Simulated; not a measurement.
# SiNH₃: a reaction over two bond lengths

A grid of calculations on H₃NSi, to see where the energy is lowest and how it rises around there.

The runs use an electronic-structure code; RKS wB97X-V/def2-SVP.

### 1 Reference run: SiNH3, relaxed

input.yaml reads:

```yaml
crystal:
  periodic: [false, false, false]
  atoms:
    - { symbol: H, position_ang: [-0.264752, -1.288111, -0.114981] }
    - { symbol: "N", position_ang: [0.051307, -0.32961, 0.546388] }
    - { symbol: Si, position_ang: [-0.08778, 0.224542, -1.04485] }
    - { symbol: H, position_ang: [0.180801, 1.769719, -0.952281] }
    - { symbol: H, position_ang: [0.120424, -0.37654, 1.565724] }
basis:
  gaussian: { orbitals: def2-SVP }
hamiltonian:
  xc: { name: wB97X-V }
output:
  forces: true
relax:
  f_tol: 0.02
  max_steps: 120
  constraints: [{ distance: [0, 2] }, { distance: [0, 1] }]
  escape_saddle: false
```

The run is started by

```
$ dft run input.yaml --threads 1 --pin off --max-ram 2560MiB --backend cpu --events-out ev --progress --plain --runs-dir out
```

Output, cut to the lines that bear on the results:

```text
Warning: RAYON_NUM_THREADS=1 ignored (pool sized by the plan → 1); use --threads N
[...]
Functional definition: wB97X-V
[...]
      + integral(e_c_pw_opposite_spin*poly(b97_u_opposite, cos0, cos1)) + vv10(b, c)
498 factors; integrals over basis functions are off by at most 6.2e-4 eV
180 factors; integrals over basis functions are off by at most 9.9e-7 eV
[...]
mean field -9408.58064914 eV, -345.7589614908 hartree, gradient 3.3e-5 eV, S^2 0.000000; 0 other end points of the search recorded, 0 dependent functions left out
[...]
reference -9408.58064780 eV, -345.7589614416 hartree; 12, 12 occupied and 35, 35 virtual orbitals, 498 factors
relax step   1: F+E_penalty+E_count = -9408.58064914 eV  Δ(F+E_penalty+E_count) = +0.000e0 eV  max|allowed force component| = 6.254e-1 eV/Å  Δτ_max = 0.0000 Å  (24 SCF iters, accepted)
[...]
relax step   2: F+E_penalty+E_count = -9408.59347739 eV  Δ(F+E_penalty+E_count) = -1.283e-2 eV  max|allowed force component| = 2.946e-1 eV/Å  Δτ_max = 0.0221 Å  (26 SCF iters, accepted)
[...]
relax step   3: F+E_penalty+E_count = -9408.59564555 eV  Δ(F+E_penalty+E_count) = -2.168e-3 eV  max|allowed force component| = 1.649e-2 eV/Å  Δτ_max = 0.0065 Å  (27 SCF iters, accepted)
  distance H 0 - Si 2 held at 1.784403 Å   reaction = -2.7584e0 eV/Å
  distance H 0 - N 1 held at 1.206659 Å   reaction = +5.1117e0 eV/Å
498 factors; integrals over basis functions are off by at most 5.8e-4 eV
180 factors; integrals over basis functions are off by at most 9.5e-7 eV
[...]
mean field -9408.59564555 eV, -345.7595125988 hartree, gradient 1.0e-5 eV, S^2 0.000000; 1 other end points of the search recorded, 0 dependent functions left out
[...]
reference -9408.59564421 eV, -345.7595125497 hartree; 12, 12 occupied and 35, 35 virtual orbitals, 498 factors
Total energy: -9408.59564421 eV, -345.7595125497 hartree
Atom 0 at    -0.264806    -1.288310    -0.109165 Å, force     1.078155     1.762719     4.169796 eV/Å
Atom 1 at     0.054102    -0.319517     0.535633 Å, force    -1.356721    -4.092705    -2.736558 eV/Å
Atom 2 at    -0.086360     0.226563    -1.035131 Å, force     0.272110     2.328723    -1.447884 eV/Å
Atom 3 at     0.179258     1.749740    -0.935930 Å, force     0.003592     0.008781     0.007584 eV/Å
Atom 4 at     0.117806    -0.368477     1.544593 Å, force     0.002864    -0.007518     0.007062 eV/Å
Dipole moment:    -0.017822    -0.210148     0.420332 e Å
```

It took 10 s on 1 thread of Arm Neoverse V2, shared host; peak memory 0.13 GiB.

Along the way:

```csv
step,energy from step 1 (eV),largest force component (eV/Å)
1,0.0000,0.6254
2,-0.0128,0.2946
3,-0.0150,0.0165
```

Close pairs (by a distance rule), those that changed most:

```csv
bond,before (Å),after (Å),change (Å)
N2–Si3,1.691,1.669,-0.022
Si3–H4,1.571,1.549,-0.022
N2–H5,1.023,1.012,-0.011
H1–N2,1.207,1.207,+0.000
```

### 2 Plan of the scan

- distance H1–Si3 (bond that forms): 10 values from 1.278 to 2.478 Å
- distance H1–N2 (bond that breaks): 10 values from 0.918 to 2.418 Å

Relaxed at each point: all other coordinates. Energies count from a guessed transition structure relaxed with its forming and breaking bonds held. Points are written as (first, second).

Of the runs on the grid, 3 are shown in the steps below; the others differ only in the two coordinates.

### 3 The run at (1.713 Å, 0.918 Å)

input.yaml reads:

```yaml
crystal:
  periodic: [false, false, false]
  atoms:
    - { symbol: H, position_ang: [-0.209999, -1.161171, -0.030679] }
    - { symbol: "N", position_ang: [-0.013905, -0.415721, 0.467894] }
    - { symbol: Si, position_ang: [-0.1024, 0.19615, -1.070136] }
    - { symbol: H, position_ang: [0.193505, 1.689122, -0.828643] }
    - { symbol: H, position_ang: [0.132799, -0.308381, 1.461565] }
basis:
  gaussian: { orbitals: def2-SVP }
hamiltonian:
  xc: { name: wB97X-V }
output:
  forces: true
relax:
  f_tol: 0.02
  max_steps: 50
  escape_saddle: false
  constraints: [{ distance: [0, 2] }, { distance: [0, 1] }]
scf:
  lower_state_search: "off"
```

The run is started by

```
$ dft run input.yaml --threads 1 --pin off --max-ram 2560MiB --backend cpu --events-out ev --progress --plain --runs-dir out
```

Output, cut to the lines that bear on the results:

```text
Warning: RAYON_NUM_THREADS=1 ignored (pool sized by the plan → 1); use --threads N
[...]
[... 1 set-up line as earlier in the session ...]
[...]
      + integral(e_c_pw_opposite_spin*poly(b97_u_opposite, cos0, cos1)) + vv10(b, c)
[...]
492 factors; integrals over basis functions are off by at most 5.9e-4 eV
180 factors; integrals over basis functions are off by at most 9.1e-7 eV
[...]
mean field -9408.78717850 eV, -345.7665513047 hartree, gradient 2.5e-6 eV, S^2 0.000000; 0 other end points of the search recorded, 0 dependent functions left out
[...]
reference -9408.78717718 eV, -345.7665512564 hartree; 12, 12 occupied and 35, 35 virtual orbitals, 492 factors
relax step   1: F+E_penalty+E_count = -9408.78717850 eV  Δ(F+E_penalty+E_count) = +0.000e0 eV  max|allowed force component| = 5.691e-1 eV/Å  Δτ_max = 0.0000 Å  (13 SCF iters, accepted)
[...]
relax step   6: F+E_penalty+E_count = -9408.81702745 eV  Δ(F+E_penalty+E_count) = -9.645e-6 eV  max|allowed force component| = 3.743e-4 eV/Å  Δτ_max = 0.0004 Å  (9 SCF iters, accepted)
  distance H 0 - Si 2 held at 1.713000 Å   reaction = -3.9449e0 eV/Å
  distance H 0 - N 1 held at 0.918000 Å   reaction = -5.2334e0 eV/Å
Total energy: -9408.81702613 eV, -345.7676481851 hartree
Atom 0 at    -0.203795    -1.142885    -0.007531 Å, force    -1.359100    -7.409405    -0.344826 eV/Å
Atom 1 at    -0.007736    -0.388278     0.477085 Å, force     1.117709     4.301827     2.762736 eV/Å
Atom 2 at    -0.098998     0.206501    -1.057553 Å, force     0.241390     3.107694    -2.418193 eV/Å
Atom 3 at     0.190148     1.714124    -0.889484 Å, force    -0.000055    -0.000130    -0.000092 eV/Å
Atom 4 at     0.120381    -0.389463     1.477484 Å, force     0.000056     0.000014     0.000374 eV/Å
Dipole moment:     0.024916    -0.180757     0.444311 e Å
Checks for a lower state left out: stability, starts, cluster_reference, orbital_swaps, neighbouring_geometries, increment
```

Run time: 9.7 s. Hardware: 1 thread of Arm Neoverse V2, shared host; peak memory 0.11 GiB.

The steps of the relaxation:

```csv
step,energy from step 1 (eV),largest force component (eV/Å)
1,0.0000,0.5691
2,-0.0124,0.4632
3,-0.0211,0.2783
4,-0.0291,0.1418
5,-0.0298,0.0304
6,-0.0298,0.0004
```

Distances of close pairs at the start and the end, largest changes first:

```csv
bond,before (Å),after (Å),change (Å)
N2–Si3,1.658,1.648,-0.009
Si3–H4,1.541,1.544,+0.003
N2–H5,1.010,1.009,-0.002
H1–N2,0.918,0.918,-0.000
H1–Si3,1.713,1.713,+0.000
```

Energy on the map's scale: −0.22 eV.

### 4 Point (2.478 Å, 1.014 Å)

input.yaml reads:

```yaml
crystal:
  periodic: [false, false, false]
  atoms:
    - { symbol: H, position_ang: [-0.212955, -1.49356, 0.406681] }
    - { symbol: "N", position_ang: [-0.058482, -0.504883, 0.242814] }
    - { symbol: Si, position_ang: [-0.086685, 0.383334, -1.206331] }
    - { symbol: H, position_ang: [0.233883, 1.76488, -0.619044] }
    - { symbol: H, position_ang: [0.12424, -0.14977, 1.175878] }
basis:
  gaussian: { orbitals: def2-SVP }
hamiltonian:
  xc: { name: wB97X-V }
output:
  forces: true
relax:
  f_tol: 0.02
  max_steps: 50
  escape_saddle: false
  constraints: [{ distance: [0, 2] }, { distance: [0, 1] }]
scf:
  lower_state_search: "off"
```

The run is started by

```
$ dft run input.yaml --threads 1 --pin off --max-ram 2560MiB --backend cpu --events-out ev --progress --plain --runs-dir out
```

Output, cut to the lines that bear on the results:

```text
Warning: RAYON_NUM_THREADS=1 ignored (pool sized by the plan → 1); use --threads N
[...]
[... 1 set-up line as earlier in the session ...]
[...]
      + integral(e_c_pw_opposite_spin*poly(b97_u_opposite, cos0, cos1)) + vv10(b, c)
[...]
498 factors; integrals over basis functions are off by at most 4.2e-4 eV
180 factors; integrals over basis functions are off by at most 8.7e-7 eV
[...]
mean field -9410.24412631 eV, -345.8200931493 hartree, gradient 2.2e-6 eV, S^2 0.000000; 0 other end points of the search recorded, 0 dependent functions left out
[...]
reference -9410.24412499 eV, -345.8200931009 hartree; 12, 12 occupied and 35, 35 virtual orbitals, 498 factors
relax step   1: F+E_penalty+E_count = -9410.24412631 eV  Δ(F+E_penalty+E_count) = +0.000e0 eV  max|allowed force component| = 1.267e0 eV/Å  Δτ_max = 0.0000 Å  (13 SCF iters, accepted)
[...]
relax step   5: F+E_penalty+E_count = -9410.31111180 eV  Δ(F+E_penalty+E_count) = -2.548e-4 eV  max|allowed force component| = 7.954e-3 eV/Å  Δτ_max = 0.0081 Å  (14 SCF iters, accepted)
  distance H 0 - Si 2 held at 2.478000 Å   reaction = +4.6610e-1 eV/Å
  distance H 0 - N 1 held at 1.014000 Å   reaction = -4.8917e-1 eV/Å
Total energy: -9410.31111049 eV, -345.8225547727 hartree
Atom 0 at    -0.218193    -1.503123     0.379861 Å, force    -0.053953    -0.127414    -0.247305 eV/Å
Atom 1 at    -0.057217    -0.509504     0.257373 Å, force     0.076049     0.478629    -0.060980 eV/Å
Atom 2 at    -0.091883     0.373701    -1.233229 Å, force    -0.023863    -0.353464     0.301186 eV/Å
Atom 3 at     0.232142     1.712414    -0.559810 Å, force    -0.000060    -0.000008    -0.000856 eV/Å
Atom 4 at     0.135152    -0.073487     1.155803 Å, force     0.001827     0.002258     0.007954 eV/Å
Dipole moment:     0.021929    -0.183679     0.426495 e Å
Checks for a lower state left out: stability, starts, cluster_reference, orbital_swaps, neighbouring_geometries, increment
```

Run time: 8.5 s. Hardware: 1 thread of Arm Neoverse V2, shared host; peak memory 0.1 GiB.

On the map this point reads −1.72 eV.

[end of part 1 of 2]
